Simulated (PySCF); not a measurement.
Gas-phase reaction: CHF3 + 5 CH3C(CH3)2CH3 ⇌ C2HF3 + 6 C4H10 (n-butane)

Computed with PySCF and rigid-rotor harmonic-oscillator thermochemistry at 1 bar. S°(298 K) at PBE0/def2-TZVP differs from the NASA 1993 table for C4H10 (n-butane) (-9 J/mol/K); whether the harmonic model or the table's entry is off was not settled. † marks an energy on the PBE0/def2-TZVP geometry and frequencies; other levels use their own. 6-31G* has spherical d functions here. All species are closed-shell singlets. B3LYP is the form with VWN-RPA correlation. The harmonic model lacks anharmonicity and excited electronic states, which grow with temperature; levels with a mode under 35 cm⁻¹ are left out. Internal rotation in CH3C(CH3)2CH3, C4H10 (n-butane) is treated as a harmonic vibration of one conformer, which makes the entropy rough.

ΔH° and ΔS° at 298 K: B3LYP/6-31G* 186 kJ, 308 J/K; HF/6-31G* 206 kJ, 316 J/K; M06-2X/def2-TZVP† 266 kJ, 307 J/K.

Problem. With the heat capacities included, give log10 K (1 bar) at 500, 800, 1600, 1800, 2500 K from B3LYP/6-31G*, HF/6-31G*, M06-2X/def2-TZVP†.

Solution. 
```csv
T (K),B3LYP/6-31G*,HF/6-31G*,M06-2X/def2-TZVP†
500,-3.5,-5.2,-11.9
800,3.4,2.6,-1.8
1600,8.9,8.7,6.2
1800,9.4,9.4,7.0
2500,10.6,10.7,8.9
```
